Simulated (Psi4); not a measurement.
# CCSD(T)/3-21G (sweep point 2) run of H3O+ (oxonium)

Aim: the vertical singlet–triplet gap of H3O+ (oxonium) at CCSD(T)/3-21G (sweep point 2), from 2 runs. The job is set up through a Python script.

Program for the calculation: Psi4 1.11.

### Step 1. The structure to begin with

H3O+: 4 atoms, total charge +1, spin state singlet. As SMILES, `[OH3+]`. The shape is that of a PBE0-D4/def2-TZVP optimisation.

Bond lengths: O1–H2 0.978 Å, O1–H3 0.978 Å, O1–H4 0.978 Å. Angles: H2–O1–H3 113.0°, H2–O1–H4 113.0°, H3–O1–H4 113.0°.

### Step 2. A single-point energy at CCSD(T)/3-21G (sweep point 2)

The input, h3o.py:

```python
import psi4

psi4.set_memory('1600 MB')
psi4.set_num_threads(1)
psi4.set_output_file('h3o.out', False)

mol = psi4.geometry("""
1 1
O      0.181970    -0.056700    -0.052760
H      0.219060     0.918440     0.015140
H     -0.408890    -0.368290    -0.767380
H      0.007860    -0.493450     0.805020
units angstrom
symmetry c1
""")

psi4.set_options({
    'basis': '3-21G',
    'puream': True,
    'scf_type': 'pk',
    'num_frozen_docc': 1,
})

e_tot = psi4.energy('ccsd(t)')
print(f'ccsd(t) energy: {e_tot:.10f} Eh')
```

Command:

```sh
$ python h3o.py
```

h3o.out, cut to the lines that bear on the results:

```text
[...]
  Running in c1 symmetry.
[...]
  Nuclear repulsion =   13.956307360664804
[...]
  Multiplicity = 1
[...]
  Nalpha       = 5
  Nbeta        = 5
[...]
    Number of basis functions: 15
[...]
   @RHF iter   1:   -75.86026879361012    1.07130e-01   1.36491e-02 ADIIS/DIIS
[...]
   @RHF iter   9:   -75.88535742803974   -8.52651e-13   5.45013e-09 DIIS
[...]
    Orbital Energies [Eh]
    ---------------------
    Doubly Occupied:
       1A    -20.912279     2A     -1.798983     3A     -1.130770
       4A     -1.130739     5A     -0.945255
[...]
  @RHF Final Energy:   -75.88535742803974
   => Energetics <=
    Nuclear Repulsion Energy =             13.9563073606648036
    One-Electron Energy =                -127.8472781292973934
    Two-Electron Energy =                  38.0056133405928449
    Total Energy =                        -75.8853574280397396
[...]
 Multipole Moments:
 ------------------------------------------------------------------------------------
     Multipole            Electronic (a.u.)      Nuclear  (a.u.)        Total (a.u.)
 ------------------------------------------------------------------------------------
 L = 1.  Multiply by 2.5417464519 to convert [e a0] to [Debye]
 Dipole X            :         -0.1805524           -0.5737000           -0.7542524
 Dipole Y            :          0.0563000            0.1787591            0.2350590
 Dipole Z            :          0.0523201            0.1663531            0.2186733
 Magnitude           :                                                    0.8197362
[...]
      * MP2 total energy                      =  -76.012674536833401
[...]
      * CCSD total energy                     =  -76.020677402391613
[...]
      * CCSD(T) total energy                  =  -76.022071247182666
```

Standard output:

```text
ccsd(t) energy: -76.0220712472 Eh
```

It took 3.6 s on 1 thread of Intel Xeon at 2.70GHz, shared host; peak memory 0.18 GiB.

### Step 3. The triplet

The input, job.py:

```python
import psi4

psi4.set_memory('1600 MB')
psi4.set_num_threads(1)
psi4.set_output_file('run.log', False)

geom = psi4.geometry("""
1 3
O      0.181970    -0.056700    -0.052760
H      0.219060     0.918440     0.015140
H     -0.408890    -0.368290    -0.767380
H      0.007860    -0.493450     0.805020
units angstrom
symmetry c1
""")

psi4.set_options({
    'reference': 'uhf',
    'puream': True,
    'scf_type': 'pk',
    'num_frozen_docc': 1,
    'maxiter': 100,
})

energy_value = psi4.energy('ccsd(t)/3-21G')
print(f'total energy {energy_value:.8f} hartree = {energy_value * 27.211386:.5f} eV')
```

Command:

```sh
$ python job.py
```

run.log, cut to the lines that bear on the results:

```text
[...]
  Running in c1 symmetry.
[...]
  Nuclear repulsion =   13.956307360664804
[...]
  Multiplicity = 3
[...]
  Nalpha       = 6
  Nbeta        = 4
[...]
    Number of basis functions: 15
[...]
   @UHF iter   1:   -75.43915540316374    5.28244e-01   2.30297e-02 ADIIS/DIIS
[...]
   @UHF iter  12:   -75.48844751730975   -2.13163e-13   5.58411e-09 DIIS
[...]
   @S^2 Observed:                2.001350479E+00
[...]
    Orbital Energies [Eh]
    ---------------------
    Alpha Occupied:
       1A    -21.145189     2A     -2.039828     3A     -1.306467
       4A     -1.306442     5A     -1.255680     6A     -0.461859
    Alpha Virtual:
       7A     -0.092554     8A     -0.092549     9A      0.784445
      10A      0.784537    11A      0.804112    12A      1.109762
      13A      1.414529    14A      1.414586    15A      2.587718
    Beta Occupied:
       1A    -21.083353     2A     -1.838240     3A     -1.242449
[...]
  @UHF Final Energy:   -75.48844751730975
   => Energetics <=
    Nuclear Repulsion Energy =             13.9563073606648036
    One-Electron Energy =                -125.9675779470875057
    Two-Electron Energy =                  36.5228230691129312
    Total Energy =                        -75.4884475173097655
  UHF NO Occupations:
  HONO-2 :    4  A 1.9995375
  HONO-1 :    5  A 1.0000000
[...]
 Multipole Moments:
 ------------------------------------------------------------------------------------
     Multipole            Electronic (a.u.)      Nuclear  (a.u.)        Total (a.u.)
 ------------------------------------------------------------------------------------
 L = 1.  Multiply by 2.5417464519 to convert [e a0] to [Debye]
 Dipole X            :          0.4070465           -0.5737000           -0.1666534
 Dipole Y            :         -0.1269118            0.1787591            0.0518472
 Dipole Z            :         -0.1178941            0.1663531            0.0484591
 Magnitude           :                                                    0.1811347
[...]
      * MP2 total energy                      =  -75.592910154531836
[...]
      * CCSD total energy                     =  -75.605901006527532
[...]
      * CCSD(T) total energy                     =  -75.607279350548069
```

Standard output:

```text
total energy -75.60727935 hartree = -2057.37886 eV
```

Wall time 4.5 s (1 thread of Intel Xeon at 2.70GHz, shared host); peak memory 0.18 GiB.

### Step 4. Outcome

Level: CCSD(T)/3-21G (sweep point 2), 1 core orbital frozen.

```
                                                           quantity         value
                                              singlet: total energy  -76.02207 Eh
                       singlet: HOMO energy (Hartree–Fock orbitals)     -25.72 eV
                       singlet: LUMO energy (Hartree–Fock orbitals)      -2.36 eV
                     singlet: HOMO–LUMO gap (Hartree–Fock orbitals)      23.36 eV
                singlet: correlation energy (1 core orbital frozen)    -136.7 mEh
                                            singlet: (T) correction     -1.39 mEh
                                             singlet: T1 diagnostic         0.007
                                              triplet: total energy  -75.60728 Eh
triplet: HOMO energy (Hartree–Fock orbitals) (highest over α and β)     -12.57 eV
 triplet: LUMO energy (Hartree–Fock orbitals) (lowest over α and β)     -11.14 eV
                triplet: correlation energy (1 core orbital frozen)    -118.8 mEh
                                            triplet: (T) correction     -1.38 mEh
                         triplet: ⟨S²⟩ of the reference determinant         2.001
                                             triplet: T1 diagnostic         0.010
                   vertical energy of the triplet above the singlet     11.287 eV
```

What this shows: At this shape the triplet lies 11.29 eV (1089 kJ/mol) above the singlet. The triples (singlet) make up 1.0 % of the correlation energy. The triples (triplet) make up 1.2 % of the correlation energy.
